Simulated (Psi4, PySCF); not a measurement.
CH₄S, triplet, at the geometry of the source list (a higher spin typed on purpose: for a closed-shell molecule this is an excited state) (in this run its highest filled SCF level lies above zero, so its values depend strongly on the basis, on diffuse functions most of all), atoms displaced at random by about 0.08 Å a coordinate. Base run: PBE0/STO-3G, gradient (PySCF).

Here is a job for PySCF.
```python
from pyscf import gto, scf, dft

mol = gto.M(
    atom='''
C    -0.38195869   -0.08867344   -0.00739398
S     1.05308575    0.71490446   -0.11004067
H    -0.65007291   -0.42208742    0.99475958
H    -1.39386685    0.84189505    0.06157899
H    -0.59073952   -0.77609888   -0.77541778
H     1.97221506   -0.29459852    0.14031987
''',
    basis='sto-3g',
    spin=2,
    verbose=4,
)

mf = dft.UKS(mol)
mf.xc = 'pbe0'
mf.kernel()
g = mf.nuc_grad_method()
grad = g.kernel()
```

Programs used: Psi4, PySCF; a row that names a program was run with it.

The coordinate followed is x of atom 3.

Variants of this job, named by their change:

| change | dE/dx (Eh/bohr) | net force (Eh/bohr) |
|---|---|---|
| base | -0.010739 | 0.000012 |
| grids.level = 0; grid_response = off | -0.010490 | 0.008826 |
| conv_tol = 1e-4 | -0.010829 | 0.000012 |
| conv_tol = 1e-6 | -0.010727 | 0.000012 |
| conv_tol = 1e-11 | -0.010740 | 0.000012 |
| finite difference step (bohr) = 0.2; conv_tol = 1e-11 | -0.011103 | - |
| finite difference step (bohr) = 1e-3; conv_tol = 1e-11 | -0.010737 | - |
| finite difference step (bohr) = 1e-4; conv_tol = 1e-11 | -0.010737 | - |
| code = psi4 | -0.010747 | 0.000020 |
| grids.level = 0; grid_response = on | -0.010825 | 0.000000 |
| finite difference step (bohr) = 0.01; conv_tol = 1e-11 | -0.010738 | - |
| density fitting = on | -0.010747 | 0.000012 |

The net force is zero for an exact gradient.

Open shells are given as the SCF converged; they aren't shown to be the lowest states, and a large step between rows can be another state.
